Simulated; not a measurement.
The C1–S2 bond of CH4S (SMILES CS) is stretched (multiplicity 1, the rest rigid).
Geometry at rest (charge 0, multiplicity 1):
```json
[
 {"atom": "C", "x (Å)": "-1.0696", "y (Å)": "-0.4350", "z (Å)": "0.0783"},
 {"atom": "S", "x (Å)": "0.5851", "y (Å)": "0.3188", "z (Å)": "-0.0544"},
 {"atom": "H", "x (Å)": "-1.2140", "y (Å)": "-0.9036", "z (Å)": "1.0494"},
 {"atom": "H", "x (Å)": "-1.7831", "y (Å)": "0.3805", "z (Å)": "-0.0271"},
 {"atom": "H", "x (Å)": "-1.2409", "y (Å)": "-1.1556", "z (Å)": "-0.7185"},
 {"atom": "H", "x (Å)": "1.2940", "y (Å)": "-0.8118", "z (Å)": "0.0960"}
]
```

Frozen-core correlation.

Codes used: the program with Gaussian orbitals. Each number belongs to the level named beside it.

Energies above the point at 1.823 Å (the B3LYP-D3(BJ) bond length), FIC-MRCISD+Q on CASSCF(4,3)/cc-pV(T+d)Z (kcal/mol): 10.43 at 1.641 Å; 5.97 at 2.005 Å; 82.13 at 5.834 Å.

Take the last value as the depth D of a Morse curve D(1 − e^(−a(R − R₀)))², fit a and R₀ to the two near points, and test it at 2.461 and 3.190 Å.


With D = 82.1, both near points (counted from the curve's value at 1.823 Å) are met by a = 1.70 Å⁻¹ and R₀ = 1.820 Å, so k = 2Da² = 475 kcal/(mol Å²). The curve then gives 36.2 and 66.9 kcal/mol; the level itself gives 38.8 and 72.7, so Morse is off by -2.6 and -5.8.

Doubts at one or more of the structures used: active orbitals that take no part (FIC-MRCISD+Q on CASSCF(4,3)/cc-pV(T+d)Z).
